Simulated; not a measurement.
System: zinc-blende AlP. Method: r²SCAN (PAW).

Numerical settings: plane-wave cutoff 560 eV, 10×10×10 k mesh, Fermi–Dirac smearing 0.01 eV, scalar-relativistic PAW data made under PBE.

Computed at the level's own relaxed cell.

### Question
Estimate the smallest direct gap on the k points sampled, pressure derivative B′ of the bulk modulus and band gap that the calculation returns.

### Answer

smallest direct gap on the k points sampled: 3.91 eV
pressure derivative B′ of the bulk modulus: 4.1
band gap: 1.93 eV (indirect)

Cost on a shared machine: about 40 core-seconds (a rough figure).

The program is a quantum-chemistry and plane-wave code.
